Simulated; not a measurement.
C3H5N can be A, `CC1C=N1`, or B, `CC=C=N`.

Computed with an electronic-structure code on PBE0-D4/def2-TZVP structures; ΔE is electronic, products minus reactants. CBS: MP2 limit from def2 TZ/QZ plus the TZ coupled-cluster correction, frozen cores. Functionals use def2-TZVPP. B3LYP here is the variant with VWN-RPA as its local correlation; programs differ in this. One conformer a species, not always the lowest.

(1) Which isomer does CCSD(T)/CBS put lower? Give the gap. (Estimate.)

(2) Give E(B) − E(A) in kcal/mol with B3LYP-D4, CCSD(T)/def2-SVP, PBE-D4, B3LYP, LDA (SPW92), PBE0-D4, ωB97M-V. (Estimate.)

(3) Does the order hold for the free energy at 298.15 K (harmonic terms from PBE0-D4)? (Estimate.)

Largest T1 diagnostic: 0.013.

## Answers

(1) Computed: B, by 16.9 kcal/mol.

(2) The program gave: B3LYP-D4 -22.2, CCSD(T)/def2-SVP -14.5, PBE-D4 -19.9, B3LYP -22.5, LDA (SPW92) -19.9, PBE0-D4 -18.5, ωB97M-V -18.1. None reverses the order clearly.

(3) The calculation gave: Yes: G(B) − G(A) = -17.4 kcal/mol, for one conformer each.

From PBE to PBE0 (25 % exact exchange), in def2-TZVPP and without D4, E(B) − E(A) moves by +1.4 kcal/mol. In def2-TZVPP, CCSD(T) changes the Hartree–Fock value by +4.3 kcal/mol (the triples alone add +0.2 kcal/mol) and MP2 changes it by +5.8 kcal/mol.

Wall times of runs on species here (9 atoms): PBE-D4/def2-TZVPP single point (2 runs), 2.4 s each; B3LYP-D4/def2-TZVPP single point (2 runs), 3.2 to 3.5 s each; wB97M-V/def2-TZVPP single point (2 runs), 9.5 to 10 s each; PBE0-D4/def2-TZVP vibrational analysis (2 runs), 97 s to 1.7 min each. They ran on 2 threads of Arm Neoverse V1. The hosts were shared with other jobs. The program was a development build.
